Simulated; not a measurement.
Results of LDA (PAW) for rock-salt CaTe.

Numerical settings: plane-wave cutoff 520 eV, 10×10×10 k mesh, Fermi–Dirac smearing 0.01 eV, scalar-relativistic PAW data made under PBE.

The cell is scaled about its equilibrium volume:

| V (Å³/atom) | P (GPa) | direct gap at Γ (eV) | smallest gap on the k mesh (eV) |
|---|---|---|---|
| 28.125 | 3.11 | 2.681 | 0.996 |
| 28.724 | 1.96 | 2.714 | 1.071 |
| 29.322 | 0.93 | 2.744 | 1.141 |
| 29.920 | -0.01 | 2.771 | 1.207 |
| 30.519 | -0.86 | 2.795 | 1.268 |
| 31.117 | -1.62 | 2.817 | 1.326 |
| 31.716 | -2.31 | 2.835 | 1.380 |

The fundamental gap (1.21 eV at the equilibrium volume, with added k points) lies elsewhere than Γ–Γ.

Spin–orbit coupling is not included; with these elements it can move the gap by several tenths of an eV or more.

The program is a first-principles code.
